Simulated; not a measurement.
**CH3BCl: vertical spin-state energies, by script**

Wanted for CH3BCl: vertical spin-state energies.

Program: an electronic-structure code through its Python package. Level of theory: CAM-B3LYP/def2-TZVP. These are calculated values, not measurements.

## Step 1: Starting point

Bond lengths: C1–B2 1.532 Å, B2–Cl3 1.812 Å, C1–H4 1.104 Å, C1–H5 1.097 Å, C1–H6 1.129 Å. Angles: C1–B2–Cl3 119.2°, B2–C1–H4 110.9°, B2–C1–H5 114.8°, B2–C1–H6 112.8°, H4–C1–H5 104.6°, H4–C1–H6 105.9°, H5–C1–H6 107.1°.

No structure file is read: the coordinates are typed or built in the script.

## Step 2: Script

The input, spin_ch3bcl.py:

```python
"""Vertical spin-state energies of CH3BCl."""

import logging
import sys

import dft as az

logging.basicConfig(stream=sys.stdout, format="%(levelname)s %(message)s")
log = logging.getLogger("run")
log.setLevel(logging.INFO)

params = {
    "basis_set": "def2-TZVP",
    "xc": "cam_b3lyp",
}

GEOMETRY = """
C    -0.31580    0.30080   -0.25140
B     0.00910   -1.06820    0.35560
Cl    1.63830   -1.34260    1.09990
H    -1.17430    0.76620    0.26320
H     0.48940    1.04160   -0.17300
H    -0.60480    0.23810   -1.34050
"""

molecule = az.Crystal.molecule()
for line in GEOMETRY.strip().splitlines():
    symbol, *xyz = line.split()
    molecule = molecule.atom(symbol, [float(v) for v in xyz])

job = (
    molecule.calculation()
    .basis(gaussian=params["basis_set"])
    .functional(params["xc"])
)
found = {}
for unpaired in [1, 3]:
    rep = job.spin("collinear", total=unpaired).run(threads=1).report
    s = unpaired / 2
    found[unpaired] = rep["free_energy_ev"]
    log.info(f"2S+1 = {unpaired + 1}: E = {found[unpaired]:.5f} eV, <S^2> = {abs(rep['mean_field']['state']['spin_squared']):.3f} (pure state {s * (s + 1):.2f})")
lowest = min(found, key=found.get)
for unpaired, e in found.items():
    log.info(f"multiplicity {unpaired + 1}: {23.060548 * (e - found[lowest]):.1f} kcal/mol above the lowest")
```

## Step 3: What the engine is handed

The package turns the script's settings into the engine's input (first run):

```yaml
crystal:
  periodic: [false, false, false]
  atoms:
    - { symbol: C, position_ang: [-0.3158, 0.3008, -0.2514] }
    - { symbol: B, position_ang: [0.0091, -1.0682, 0.3556] }
    - { symbol: Cl, position_ang: [1.6383, -1.3426, 1.0999] }
    - { symbol: H, position_ang: [-1.1743, 0.7662, 0.2632] }
    - { symbol: H, position_ang: [0.4894, 1.0416, -0.173] }
    - { symbol: H, position_ang: [-0.6048, 0.2381, -1.3405] }
basis:
  gaussian:
    orbitals: def2-TZVP
hamiltonian:
  xc: cam_b3lyp
magnetization:
  spin_polarized: true
  initial_magnetization: 1.0
```

## Step 4: Launch

Run with:

```console
python spin_ch3bcl.py
```

The log of the run:

```text
INFO 2S+1 = 2: E = -14284.08541 eV, <S^2> = 0.752 (pure state 0.75)
INFO 2S+1 = 4: E = -14278.27151 eV, <S^2> = 3.756 (pure state 3.75)
INFO multiplicity 2: 0.0 kcal/mol above the lowest
INFO multiplicity 4: 134.1 kcal/mol above the lowest
```

Run time: 16 s. Hardware: 1 thread of Intel Xeon 6975P-C (Granite Rapids), shared host; peak memory 0.38 GiB.

## Step 5: Inputs of later runs

The engine's inputs for the other runs:

Run 2, against run 1:

```diff
@@ -17 +17 @@
-  initial_magnetization: 1.0
+  initial_magnetization: 3.0
```

Lines on the test bed's own set-up are left out of the output.

## Step 6: Run by run

One row for each of the 2 runs:

```tsv
run	2S+1	energy from run 1 (eV)	<S²>	SCF cycles	CPU time (s)
1	2	0.0000	0.75	18	3.5
2	4	5.8139	3.76	46	12
```

## Step 7: Outcome

| quantity | value |
| --- | --- |
| runs compared | 2 |
| lowest | run 1 (2S+1 = 2) |
| next above it by | 5.814 eV |

**Reading.** In order: multiplicity 2 (+0.00 eV) and multiplicity 4 (+5.81 eV), all at the one geometry. Notes:
- The geometry is a force-field or estimated start, not a minimum of this method, and the basis set is short of its limit. All parts are taken at fixed geometry, without zero-point energy.
- The species is open-shell (spin multiplicity 2).
